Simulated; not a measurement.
A calculation on chalcopyrite ZnSnP2 returned lattice constant a 5.816 Å, lattice parameter c 11.658 Å, equilibrium volume per atom 24.64 Å³/atom, bulk modulus 53.8 GPa, band gap 0.28 eV.

**Question.** Which level of theory produced these numbers?
A) r²SCAN-D4
B) BLYP
C) PBEsol-D3(BJ)
D) r²SCAN+SOC

**Answer.** B, BLYP

The others give: r²SCAN+SOC 5.650 Å, 11.324 Å, 22.59 Å³/atom, 73.6 GPa, 1.23 eV; PBEsol-D3(BJ) 5.566 Å, 11.173 Å, 21.64 Å³/atom, 78.8 GPa, 0.94 eV; r²SCAN-D4 5.630 Å, 11.287 Å, 22.35 Å³/atom, 75.8 GPa, 1.31 eV.

Unless a cell is named, each level is at its own relaxed cell; the equilibrium volumes and bulk moduli come from equation-of-state fits.

Spin–orbit coupling is included only where a level's name says +SOC; with heavier elements it mostly lowers gaps and can invert bands. Density-functional gaps are differences of (generalised) Kohn–Sham levels.

Caveats: the relaxation could not lower the start's symmetry, so the cell can be a saddle point above a distorted one (r²SCAN+SOC, PBEsol-D3(BJ), r²SCAN-D4, BLYP). The program's density-functional and Hartree–Fock values are scalar-relativistic unless marked +SOC, with PAW data made under PBE.
